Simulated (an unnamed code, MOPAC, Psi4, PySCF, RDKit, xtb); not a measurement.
Noncovalent pair: CH4 (SMILES C) (first 5 atoms) with C2H4 (SMILES C=C); geometry from B3LYP-D3(BJ)/def2-TZVP, rigid monomers moved along the line of their centres of mass till C1···H10 is 4.18 Å.
(charge 0, multiplicity 1):
```xyz
11

C     -0.024     0.009    -0.104
H     -0.367     1.006    -0.378
H      0.896     0.088     0.473
H     -0.788    -0.486     0.493
H      0.163    -0.570    -1.008
C      0.253    -0.637     4.935
C     -0.184     0.612     4.865
H      0.430    -1.126     5.885
H      0.452    -1.221     4.044
H     -0.360     1.099     3.914
H     -0.383     1.196     5.755
```

| level | interaction energy (kcal/mol) | minus MP2/CBS(aug-cc-pVDZ, aug-cc-pVTZ) + ΔCCSD(T)/aug-cc-pVDZ | cost |
|---|---|---|---|
| MMFF94 | -0.20 | 0.06 | - |
| UFF | -0.32 | -0.06 | - |
| AM1 | 0.02 | 0.27 | - |
| PM3 | -0.07 | 0.19 | - |
| PM7 | -0.41 | -0.15 | - |
| GFN1-xTB | -0.24 | 0.02 | - |
| GFN2-xTB | -0.29 | -0.03 | - |
| HF/STO-3G (no counterpoise) | -0.01 | 0.25 | - |
| HF/3-21G (no counterpoise) | -0.07 | 0.19 | - |
| HF/6-31G* | -0.02 | 0.24 | - |
| HF/6-31G* (no counterpoise) | -0.06 | 0.20 | - |
| HF/aug-cc-pVDZ | -0.02 | 0.23 | - |
| HF/aug-cc-pVTZ | -0.02 | 0.24 | - |
| PBE/def2-TZVPPD | -0.14 | 0.12 | ×1 |
| PBE-D3(BJ)/def2-TZVPPD | -0.37 | -0.11 | ×1 |
| PBE-D4/def2-TZVPPD | -0.36 | -0.10 | ×1 |
| BP86/6-31G* (no counterpoise) | 0.08 | 0.34 | - |
| r2SCAN-D3(BJ)/def2-TZVPPD | -0.27 | -0.01 | ×1 |
| r2SCAN-D4/def2-TZVPPD | -0.25 | 0.01 | ×1 |
| B3LYP/3-21G (no counterpoise) | -0.04 | 0.22 | - |
| B3LYP/6-31G* | 0.05 | 0.30 | - |
| B3LYP/6-31G* (no counterpoise) | -0.01 | 0.25 | - |
| B3LYP/6-311+G** (no counterpoise) | 0.04 | 0.30 | - |
| B3LYP/def2-TZVPPD | 0.06 | 0.32 | ×1 |
| B3LYP-D3(BJ)/def2-TZVPPD | -0.23 | 0.03 | ×1 |
| PBE0/def2-TZVPPD | -0.11 | 0.15 | ×1 |
| PBE0-D3(BJ)/def2-TZVPPD | -0.34 | -0.08 | ×1 |
| PBE0-D4/def2-TZVPPD | -0.33 | -0.07 | ×1 |
| M06-2X/6-31G* (no counterpoise) | -0.25 | 0.01 | - |
| wB97M-V/def2-TZVPPD | -0.25 | 0.01 | ×3 |
| MP2/6-31G* | -0.12 | 0.14 | - |
| MP2/6-31G* (no counterpoise) | -0.17 | 0.08 | - |
| MP2/aug-cc-pVDZ | -0.24 | 0.01 | - |
| MP2/CBS(aug-cc-pVDZ, aug-cc-pVTZ) | -0.26 | 0.00 | - |
| SCS-MP2/aug-cc-pVDZ | -0.19 | 0.07 | - |
| SCS-MP2/aug-cc-pVTZ | -0.20 | 0.06 | - |
| CCSD/aug-cc-pVDZ | -0.21 | 0.04 | - |
| CCSD(T)/aug-cc-pVDZ | -0.24 | 0.01 | ×6 |
| MP2/CBS(aug-cc-pVDZ, aug-cc-pVTZ) + ΔCCSD(T)/aug-cc-pVDZ | -0.26 | 0.00 | ×8 |
| SAPT0/jun-cc-pV(D+d)Z | -0.17 | 0.09 | - |

 The comparison column counts from a level with limits of its own.

The rows run from -0.41 (PM7) to 0.08 kcal/mol (BP86/6-31G* (no counterpoise)). In aug-cc-pVDZ the value moves HF -0.02, MP2 -0.24, CCSD -0.21, CCSD(T) -0.24, a shift of -0.22 from HF to CCSD(T). The dispersion term adds -0.23 in PBE-D3(BJ), -0.22 in PBE-D4, -0.29 in B3LYP-D3(BJ). The 4 functionals in def2-TZVPPD without D3 or D4 span 0.31, from wB97M-V to B3LYP.

Interaction energies are E(AB) − E(A) − E(B) at the monomers' geometry in the complex; basis-set methods are counterpoise corrected. Rows marked so take none. RDKit's UFF carries no charges.

Frozen-core correlation. CBS: X⁻³ extrapolation of the correlation energy, Hartree–Fock from the larger set. Rows in 3-21G, 6-311+G**, 6-31G*, STO-3G carry no dispersion term and start afresh at each structure (6-31G* with six Cartesian d functions). MP2/6-31G* freezes PySCF's default core. The state that AM1, PM3, PM7 reach isn't checked; PM7 holds dispersion and hydrogen-bond terms.

Programs: unnamed code (Gaussian orbitals); MOPAC for AM1, PM3, PM7 (differences of heats of formation); Psi4 for SAPT; PySCF for 3-21G rows, 6-311+G** rows, 6-31G* rows, STO-3G rows, the dispersion terms; RDKit for the force fields; xtb for the GFN methods. Values without a source in brackets are computed.

Costs are rough ratios of core time to PBE/def2-TZVPPD (about 7 s over the structures, on one shared machine); a dash marks a level with no comparable run of its own.

The unnamed code is a first-principles code.
